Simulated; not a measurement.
Compare A (`C=CSCC`) with its isomer B (`CC1CCS1`).

Isolated molecules relaxed with PBE0-D4/def2-TZVP; ΔE leaves out vibrations. CCSD(T)/CBS is the MP2 limit (def2-TZVPP, def2-QZVPP) plus CCSD(T) − MP2 in def2-TZVPP, frozen cores. DFT in def2-TZVPP. Each species was taken in one conformer, which may not be the lowest.

Task: Which is lower in electronic energy at CCSD(T)/CBS, and by how much? (An estimate is asked.)

Result: The calculation gave: B, by 3.6 kcal/mol.

Task: Give E(B) − E(A) in kcal/mol with PBE-D4, MP2/def2-TZVPP, B2PLYP, PBE0-D4, ωB97M-V, CCSD/def2-TZVPP, HF/def2-TZVPP. (Estimate.)

Result: the program gave: PBE-D4 -3.0, MP2/def2-TZVPP -5.4, B2PLYP -1.7, PBE0-D4 -5.6, ωB97M-V -4.5, CCSD/def2-TZVPP -4.5, HF/def2-TZVPP -2.0. None reverses the order clearly.

Largest T1 diagnostic: 0.011.

In def2-TZVPP, CCSD(T) changes the Hartree–Fock value by −2.1 kcal/mol (the triples alone add +0.5 kcal/mol) and MP2 changes it by −3.4 kcal/mol. From PBE to PBE0 (25 % exact exchange), in def2-TZVPP and without D4, E(B) − E(A) moves by −2.6 kcal/mol.

Wall times of runs on species here: CCSD(T)/def2-TZVPP single point (2 runs), 18 s to 5.7 min each. They ran on 2 to 4 threads of AMD EPYC 7R13 or Arm Neoverse N1, plus one NVIDIA H100 GPU for one of the runs. Shared hosts and GPUs; development build.
